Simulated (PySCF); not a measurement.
Gas-phase reaction: 2 SiF₃OH = 2 SiF₂ + 2 FO + H₂

Computed with PySCF and rigid-rotor harmonic-oscillator thermochemistry at 1 bar. † marks an energy on the PBE0/def2-TZVP geometry and frequencies; other levels use their own. CCSD(T) freezes the core. 6-31G* has spherical d functions here. Open shells (unrestricted): FO (multiplicity 2, electronic degeneracy 4); the rest are closed-shell singlets. Spin-orbit splitting is ignored; it lowers the true energy and changes the entropy of FO. SiF₃OH: computed as isolated molecules; such fragments, hydroxides, amides, oligomers or adducts are transient or little studied in the gas. CCSD(T) isn't extrapolated to the basis-set limit; its ΔH°(298 K) is 1897.2 kJ in def2-SVP and 2028.8 kJ in def2-TZVPP. The harmonic model lacks anharmonicity and excited electronic states, which grow with temperature; levels with a mode under 35 cm⁻¹ are left out. Internal rotation in SiF₃OH is treated as a harmonic vibration of one conformer, which makes the entropy rough.

| level | ΔE electronic, kJ | ΔH°(298 K), kJ | ΔS°(298 K), J/K | ΔG°(2500 K), kJ |
|---|---|---|---|---|
| CCSD(T)/def2-SVP† | 1943 | 1897 | 445 | 831 |
| HF/6-31G* | 1919 | 1870 | 443 | 806 |
| HF/def2-TZVP† | 2004 | 1958 | 445 | 892 |
| M06-2X/def2-TZVP† | 2118 | 2072 | 445 | 1006 |
| PBE/def2-TZVP† | 1918 | 1873 | 445 | 807 |
| PBE0/def2-QZVP† | 2036 | 1990 | 445 | 924 |
| PBE0/def2-SVP† | 1946 | 1901 | 445 | 834 |
| PBE0/def2-TZVP | 2019 | 1973 | 445 | 907 |
ΔH° is lowest at HF/6-31G* and highest at M06-2X/def2-TZVP†. No reference value is set beside these.
